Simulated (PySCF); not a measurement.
PySCF was given this input:
```python
from pyscf import gto, scf, mp

mol = gto.Mole()
mol.atom = '''
    Cl   -1.449200    0.862500   -0.041200
    C    -0.002200   -0.155500    0.009000
    Cl    1.473300    0.819800   -0.055700
    H    -0.005700   -0.711500    0.945800
    H    -0.016200   -0.815300   -0.857800
'''
mol.basis = '3-21g'
mol.charge = 0
mol.spin = 6
mol.verbose = 4
mol.build()

mf = scf.UHF(mol)
mf.kernel()

pt = mp.MP2(mf)
pt.kernel()
print('E(MP2) = %.10f' % pt.e_tot)
```

**Question.** What does this run give for the nuclear repulsion energy, MP2 correlation energy, SCF-reference HOMO energy, number of basis functions?

**Answer.** 
```
Quantity                        Result
-------------------------  -----------
nuclear repulsion energy   134.7325 Eh
MP2 correlation energy      -0.1513 Eh
SCF-reference HOMO energy     -1.07 eV
number of basis functions           39
```

`mol.spin = 6` asks for a septet, with six unpaired electrons. That is a highly excited state of dichloromethane, whose ground state is a closed-shell singlet, so the correlation and HOMO energies aren't those of the ordinary molecule. The HOMO is the highest occupied spin-up level. The SCF solution isn't shown to be the lowest septet either.
